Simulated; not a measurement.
## Abstraction of Cl: C2H3ClO + CCl2F → C2H3O + CCl3F

Species: C2H3ClO `CC(=O)Cl`, singlet; CCl2F (dichlorofluoromethyl radical) `F[C](Cl)Cl`, doublet; C2H3O (acetyl radical) `C[C]=O`, doublet; CCl3F (trichlorofluoromethane) `FC(Cl)(Cl)Cl`, singlet. A radical takes Cl: the energy is the difference in strength between two C–Cl bonds in different surroundings.

Shapes, held fixed at every level: PBE0-D4/def2-TZVP. Programs: an electronic-structure code. The zero-point and thermal change to 298 K, harmonic and unscaled (PBE0-D4/def2-TZVP), is -3.2 kJ/mol.

```tsv
level	kind	ΔH(298 K) (kJ/mol)	less CCSD(T)/CBS estimate	core time (sum over the molecules)
r2SCAN-D4/def2-TZVPP	meta-GGA	+58.1	+23.4	39 s
B3LYP-D4/def2-TZVPP	global hybrid	+48.9	+14.2	31 s
BHLYP-D4/def2-TZVPP	global hybrid	+46.9	+12.2	24 s
r2SCAN0-D4/def2-TZVPP	global hybrid	+56.1	+21.4	40 s
CCSD(T)/def2-SVP	coupled cluster or CI	+38.1	+3.4	22 s
CCSD/def2-SVP	coupled cluster or CI	+39.1	+4.4	–
CCSD(T)/CBS estimate	coupled cluster or CI	+34.7	0.0	6.3 min
```

The highest level, CCSD(T)/CBS estimate, gives ΔH(298 K) = +34.7 kJ/mol; the levels span +34.7 to +58.1. The column of differences is taken from that level and isn't an error. No measured value is set beside it here. Open shells run unrestricted. The CBS estimate extrapolates MP2 from def2-TZVPP and def2-QZVPP and adds CCSD(T) − MP2 in the triple-zeta set, cores frozen. CCSD(T)/CBS estimate lies outside the range of all other levels here, so it shouldn't be taken on trust. Core time is wall time times threads, on shared x86 and Arm servers, and rough.

Time and hardware: 24 of the runs behind this (inputs of 4 to 7 atoms) needed 1.1 to 40 s of wall time each (median 2.9 s), on 2 to 4 threads of Arm Neoverse V1 (where recorded). Among them: CCSD(T)/def2-SVP single point (4 runs), 1.1 to 4.7 s each; PBE0-D4/def2-TZVP vibrational analysis (4 runs), 27 to 40 s each. The times give a sense of scale, and aren't a controlled comparison. Some hosts were shared, so the times are rough. The program was a development build.
